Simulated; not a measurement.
fcc Pd, treated with HSE06 without spin polarisation (PAW). Hybrids can favour a ferromagnetic state in Pd, which was not tried here.

An unreconstructed slab of the (111) face, in its r²SCAN geometry and not relaxed further under HSE06, has 6 atoms, two equal faces of 6.621 Å² each and an energy of -41850.2757 eV. A bulk cell of 3 atoms with the same orientation and in-plane k mesh has -20925.6898 eV. Energies are extrapolated to zero smearing.

Numerical settings: plane-wave cutoff 500 eV, 12×12×1 k mesh (along the axes of the cell as run), Fermi–Dirac smearing 0.1 eV, scalar-relativistic PAW data made under PBE.

Worked out: γ = (E_slab − N E_bulk per atom)/2A = [-41850.2757 − 6 × (-20925.6898/3)]/(2 × 6.621) = 0.0834 eV/Å². With 16.022 J/m² per eV/Å² this is 1.34 J/m², or 0.55 eV per surface cell and face.

Note: exact exchange on metals is sensitive to the k mesh and can open a false gap; the run warned that the count of filled bands differs between k points; the run warned that its SCF threshold was loose for the stress; the run warned that its exchange threshold was loose for the stress.
